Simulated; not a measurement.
Chalcopyrite AgGaSe₂ was calculated with r²SCAN (PAW).

Settings: plane-wave cutoff 560 eV, 8×8×8 k mesh, Fermi–Dirac smearing 0.01 eV, no spin polarisation, scalar-relativistic PAW data made under PBE.

Computed points:

| V (Å³/atom) | E − E_lowest (meV/atom) |
|---|---|
| 23.880 | 7.69 |
| 24.377 | 1.85 |
| 24.875 | 0.00 |
| 25.372 | 1.73 |
| 25.869 | 6.63 |

What bulk modulus B0 and pressure derivative B′ does a third-order Birch–Murnaghan fit give?

V0 = 24.873 Å³/atom, B0 = 57.4 GPa, B′ = 4.7 (fit to the energies at full precision).

Shape and atoms are relaxed at each volume.

Static lattice: no zero-point or thermal effects.

Cost on a shared machine: very roughly 80 core-minutes.
